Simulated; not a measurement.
System: NH3, charge 0, singlet. NH3 (azane, SMILES N).
B3LYP-D3(BJ)/def2-TZVP minimum from the program:
```xyz
4

N      0.0022    -0.0038     0.1116
H     -0.0020     0.9512    -0.2281
H      0.8095    -0.4644    -0.2929
H     -0.8232    -0.4600    -0.2599
```

Wanted: enthalpy of formation at 298 K (by atomisation, with harmonic B3LYP-D3(BJ) thermal terms and the atoms' measured values of the G2/97 table; no spin-orbit terms), in kcal/mol. Open shells are spin-unrestricted; no spin-orbit coupling. CBS(X,Y): correlation extrapolated as X^-3, Hartree-Fock from the larger set (Q,5: extrapolated as (X+1)exp(-9√X)). A bracket is a step between two methods taken in the basis named. Functionals run without relativity, which enters their misses. '+ core + X2C': CCSD(T) terms for core correlation (cc-pwCVTZ) and scalar relativity (cc-pVTZ-DK). Where a partner has so few electrons that a lower coupled-cluster level is exact, that level stands in.

Measured: -10.9 kcal/mol, -45.6 kJ/mol (Active Thermochemical Tables 1.112 (ions: stationary electron), as tabulated in the package chemicals).

### Question
How far off this value is PBE/def2-TZVPD, in which direction, and which of these levels come nearer: wB97M-V/def2-TZVPD, CCSD(T)/CBS(cc-pVQZ,cc-pV5Z) + core + X2C?

### Answer
PBE gives -13.6 kcal/mol, 2.7 kcal/mol below it. Errors of the others: wB97M-V/def2-TZVPD -0.1; CCSD(T)/CBS(cc-pVQZ,cc-pV5Z) + core + X2C 0.1; CCSD(T)/CBS(cc-pVQZ,cc-pV5Z) + [CCSDT(Q) - CCSD(T)]/cc-pVQZ + [CCSDTQ - CCSDT(Q)]/cc-pVDZ + core + X2C 0.1 kcal/mol. Nearer than PBE: wB97M-V/def2-TZVPD, CCSD(T)/CBS(cc-pVQZ,cc-pV5Z) + core + X2C, CCSD(T)/CBS(cc-pVQZ,cc-pV5Z) + [CCSDT(Q) - CCSD(T)]/cc-pVQZ + [CCSDTQ - CCSDT(Q)]/cc-pVDZ + core + X2C.
